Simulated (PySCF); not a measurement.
Lewis adducts of B(CH3)3. Gas-phase values, no solvent. One relaxed conformer stands for each flexible species; it need not be the lowest. Strings in code marks are SMILES.

The four lowest singlet excitations (Tamm–Dancoff). Level of theory: B3LYP-D3(BJ)/def2-TZVP // B3LYP-D3(BJ)/def2-SVP in PySCF 2.14.0. B3LYP has the VWN-RPA correlation part, as in Gaussian. Excitations are Tamm–Dancoff values on a coarser integration grid. The basis has no diffuse functions, so Rydberg states are missing or too high.

```tsv
state	energy (eV)	wavelength (nm)	oscillator strength
S1	5.95	208	0.000
S2	6.19	200	0.017
S3	6.48	191	0.092
S4	6.54	189	0.025
```

**Question.** Which member gives these states?
(A) `COC`
(B) `C#N`
(C) `CO`
(D) [B(CH3)3(H2S)]

**Answer.** D, [B(CH3)3(H2S)]
